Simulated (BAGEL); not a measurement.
# C5H10O (3,3-dimethyloxetane): HF/6-31G(d) (density fitting with cc-pvqz-jkfit, spherical functions)

Aim: the vertical ionisation energy of C5H10O (3,3-dimethyloxetane) at HF/6-31G* (density fitting with cc-pvqz-jkfit, spherical functions), from 2 runs. 

Program for the calculation: BAGEL 1.2.2.

2 further runs of the same task are left out: 2 set aside as unsound or not needed. Runs told in other sessions of the task aren't counted.

## (1) The molecule

The species is C5H10O (16 atoms), meant as a singlet with charge 0. SMILES: `CC1(C)COC1`. Geometry: relaxed at PBE0-D4/def2-TZVP.

Bond lengths: C1–C2 1.514 Å, C2–C3 1.514 Å, C2–C4 1.540 Å, C4–O5 1.432 Å, C2–C6 1.540 Å, O5–C6 1.432 Å, C1–H7 1.094 Å, C1–H8 1.093 Å, C1–H9 1.094 Å, C3–H10 1.093 Å, C3–H11 1.094 Å, C3–H12 1.094 Å, C4–H13 1.096 Å, C4–H14 1.096 Å, C6–H15 1.096 Å, C6–H16 1.096 Å. Some angles: C1–C2–C3 111.8°, C1–C2–C4 114.7°, C1–C2–C6 114.7°, C3–C2–C4 114.7°, C3–C2–C6 114.7°, C4–C2–C6 83.7°, C2–C4–O5 92.3°, C4–O5–C6 91.7°, C2–C6–O5 92.3°, C2–C1–H7 110.9°.

## (2) The energy at HF/6-31G(d) (density fitting with cc-pvqz-jkfit, spherical functions)

Contents of hf.json:

```json
{ "bagel" : [

{
  "title" : "molecule",
  "basis" : "6-31gs.json",
  "df_basis" : "cc-pvqz-jkfit",
  "angstrom" : true,
  "geometry" : [
    { "atom" : "C", "xyz" : [   -0.657850,   -1.115850,    0.862780 ] },
    { "atom" : "C", "xyz" : [    0.033930,   -0.046160,    0.043890 ] },
    { "atom" : "C", "xyz" : [    1.533530,   -0.059010,    0.255220 ] },
    { "atom" : "C", "xyz" : [   -0.406540,    0.022110,   -1.430250 ] },
    { "atom" : "O", "xyz" : [   -0.979750,    1.322990,   -1.258130 ] },
    { "atom" : "C", "xyz" : [   -0.614490,    1.348310,    0.126220 ] },
    { "atom" : "H", "xyz" : [   -0.292980,   -2.111350,    0.593200 ] },
    { "atom" : "H", "xyz" : [   -1.738850,   -1.098530,    0.704100 ] },
    { "atom" : "H", "xyz" : [   -0.471090,   -0.972040,    1.931070 ] },
    { "atom" : "H", "xyz" : [    2.023590,    0.715560,   -0.339710 ] },
    { "atom" : "H", "xyz" : [    1.960190,   -1.024920,   -0.030760 ] },
    { "atom" : "H", "xyz" : [    1.781460,    0.115220,    1.306400 ] },
    { "atom" : "H", "xyz" : [    0.407120,    0.028380,   -2.164480 ] },
    { "atom" : "H", "xyz" : [   -1.156920,   -0.718040,   -1.730870 ] },
    { "atom" : "H", "xyz" : [   -1.492200,    1.420260,    0.778690 ] },
    { "atom" : "H", "xyz" : [    0.070850,    2.173070,    0.352610 ] }
  ]
},
{
  "title" : "hf"
},
{
  "title" : "print",
  "file" : "orbitals.molden",
  "orbitals" : true
}

]}
```

The basis set 6-31G* is read from a file made from the Basis Set Exchange's data (not shown).

Run with:

```console
$ BAGEL_NUM_THREADS=1 BAGEL hf.json > hf.out
```

The log of the run:

```text
* using 1 threads per process

  ===============================================================
  ===============================================================

  *** Geometry ***

  { "atom" : "C", "xyz" : [     -1.243156,     -2.108651,      1.630418 ] },
  { "atom" : "C", "xyz" : [      0.064118,     -0.087230,      0.082940 ] },
  { "atom" : "C", "xyz" : [      2.897952,     -0.111513,      0.482296 ] },
  { "atom" : "C", "xyz" : [     -0.768249,      0.041782,     -2.702781 ] },
  { "atom" : "O", "xyz" : [     -1.851459,      2.500089,     -2.377521 ] },
  { "atom" : "C", "xyz" : [     -1.161218,      2.547937,      0.238521 ] },
  { "atom" : "H", "xyz" : [     -0.553652,     -3.989873,      1.120986 ] },
  { "atom" : "H", "xyz" : [     -3.285950,     -2.075921,      1.330556 ] },
  { "atom" : "H", "xyz" : [     -0.890231,     -1.836889,      3.649193 ] },
  { "atom" : "H", "xyz" : [      3.824031,      1.352212,     -0.641959 ] },
  { "atom" : "H", "xyz" : [      3.704222,     -1.936818,     -0.058128 ] },
  { "atom" : "H", "xyz" : [      3.366472,      0.217734,      2.468738 ] },
  { "atom" : "H", "xyz" : [      0.769345,      0.053630,     -4.090274 ] },
  { "atom" : "H", "xyz" : [     -2.186262,     -1.356899,     -3.270870 ] },
  { "atom" : "H", "xyz" : [     -2.819849,      2.683902,      1.471511 ] },
  { "atom" : "H", "xyz" : [      0.133887,      4.106507,      0.666336 ] },

  Number of auxiliary basis functions:     1146

  Since a DF basis is specified, we compute 2- and 3-index integrals:
    o Being stored without compression. Storage requirement is 0.099 GB

  Number of basis functions:      104
  Number of electrons      :       48

    * METHOD: MOLECULE                             2.00

  *** RHF ***

  === Nuclear Repulsion ===
   257.9860478900

      * DIIS with orbital gradients will be used.

  === RHF iteration (6-31gs.json) ===
      0       -269.77757681          0.01502890           0.35
      1       -269.93611916          0.00743656           0.34
      2       -269.97676440          0.00196159           0.35
      3       -269.98000437          0.00041037           0.34
      4       -269.98014562          0.00007093           0.35
      5       -269.98015217          0.00002262           0.35
      6       -269.98015281          0.00000895           0.35
      7       -269.98015293          0.00000178           0.35
      8       -269.98015294          0.00000058           0.35
      9       -269.98015294          0.00000022           0.35
     10       -269.98015294          0.00000005           0.35
     11       -269.98015294          0.00000002           0.35
     12       -269.98015294          0.00000000           0.35
    * SCF iteration converged.

    * Permanent dipole moment:
           (   -0.433476,     0.587488,    -0.558483) a.u.

    * METHOD: HF                                   5.27

    * METHOD: PRINT                                0.03

  ===============================================================
```

Wall time 7.5 s (1 thread of Arm Neoverse V1, shared host); peak memory 0.32 GiB.

## (3) The doublet cation at the same level

Contents of job.json:

```json
{ "bagel": [

{
  "title": "molecule",
  "basis": "6-31gs.json",
  "df_basis": "cc-pvqz-jkfit",
  "angstrom": true,
  "geometry": [
    { "atom": "C", "xyz": [   -0.657850,   -1.115850,    0.862780 ] },
    { "atom": "C", "xyz": [    0.033930,   -0.046160,    0.043890 ] },
    { "atom": "C", "xyz": [    1.533530,   -0.059010,    0.255220 ] },
    { "atom": "C", "xyz": [   -0.406540,    0.022110,   -1.430250 ] },
    { "atom": "O", "xyz": [   -0.979750,    1.322990,   -1.258130 ] },
    { "atom": "C", "xyz": [   -0.614490,    1.348310,    0.126220 ] },
    { "atom": "H", "xyz": [   -0.292980,   -2.111350,    0.593200 ] },
    { "atom": "H", "xyz": [   -1.738850,   -1.098530,    0.704100 ] },
    { "atom": "H", "xyz": [   -0.471090,   -0.972040,    1.931070 ] },
    { "atom": "H", "xyz": [    2.023590,    0.715560,   -0.339710 ] },
    { "atom": "H", "xyz": [    1.960190,   -1.024920,   -0.030760 ] },
    { "atom": "H", "xyz": [    1.781460,    0.115220,    1.306400 ] },
    { "atom": "H", "xyz": [    0.407120,    0.028380,   -2.164480 ] },
    { "atom": "H", "xyz": [   -1.156920,   -0.718040,   -1.730870 ] },
    { "atom": "H", "xyz": [   -1.492200,    1.420260,    0.778690 ] },
    { "atom": "H", "xyz": [    0.070850,    2.173070,    0.352610 ] }
  ]
},
{
  "title": "uhf",
  "charge": 1,
  "nopen": 1
},
{
  "title": "print",
  "file": "orbitals.molden",
  "orbitals": true
}

]}
```

The basis set 6-31G* is read from a file made from the Basis Set Exchange's data (not shown).

Run with:

```console
$ BAGEL_NUM_THREADS=1 BAGEL job.json > job.out
```

The log of the run:

```text
* using 1 threads per process

  ===============================================================
  ===============================================================

  *** Geometry ***

  { "atom" : "C", "xyz" : [     -1.243156,     -2.108651,      1.630418 ] },
  { "atom" : "C", "xyz" : [      0.064118,     -0.087230,      0.082940 ] },
  { "atom" : "C", "xyz" : [      2.897952,     -0.111513,      0.482296 ] },
  { "atom" : "C", "xyz" : [     -0.768249,      0.041782,     -2.702781 ] },
  { "atom" : "O", "xyz" : [     -1.851459,      2.500089,     -2.377521 ] },
  { "atom" : "C", "xyz" : [     -1.161218,      2.547937,      0.238521 ] },
[... 8 lines of this table left out ...]
  { "atom" : "H", "xyz" : [     -2.819849,      2.683902,      1.471511 ] },
  { "atom" : "H", "xyz" : [      0.133887,      4.106507,      0.666336 ] },

  Number of auxiliary basis functions:     1146

  Since a DF basis is specified, we compute 2- and 3-index integrals:
    o Being stored without compression. Storage requirement is 0.099 GB

  Number of basis functions:      104
  Number of electrons      :       48

    * METHOD: MOLECULE                             2.03

  *** Open-shell HF ***

  === Nuclear Repulsion ===
   257.9860478900

      * DIIS with orbital gradients will be used.

  === UHF iteration (6-31gs.json) ===
      0       -269.44227320          0.02635350           0.69
      1       -269.59190992          0.01539369           0.69
      2       -269.62987928          0.00948939           0.65
      3       -269.65620513          0.00347555           0.68
      4       -269.66742130          0.00189777           0.70
      5       -269.67265343          0.00080922           0.69
[... 16 lines of this table left out ...]
     22       -269.67367721          0.00000001           0.69
     23       -269.67367721          0.00000001           0.67
    * SCF iteration converged.

    * S^2 (UHF) is 0.7635

    * Permanent dipole moment:
           (    0.326636,    -0.433740,     0.413191) a.u.

    * METHOD: UHF                                 17.36

    * METHOD: PRINT                                0.03

  ===============================================================
```

Run time: 20 s. Hardware: 1 thread of Arm Neoverse V1, shared host; peak memory 0.32 GiB.

## (4) Summary of results

Level: HF/6-31G* (density fitting with cc-pvqz-jkfit, spherical functions).

```
                                          quantity          value
                      singlet C5H10O: total energy  -269.98015 Eh
                     singlet C5H10O: dipole moment         2.34 D
                       singlet C5H10O: HOMO energy      -11.02 eV
                       singlet C5H10O: LUMO energy        5.85 eV
                     singlet C5H10O: HOMO–LUMO gap       16.86 eV
                      doublet cation: total energy  -269.67368 Eh
                              doublet cation: ⟨S²⟩          0.763
vertical ionisation energy (to the doublet cation)       8.340 eV
```

**Reading.** Removing an electron at fixed nuclei costs 8.34 eV (805 kJ/mol). −ε(HOMO) before ionisation, 11.02 eV, is 2.68 eV above this ionisation energy.
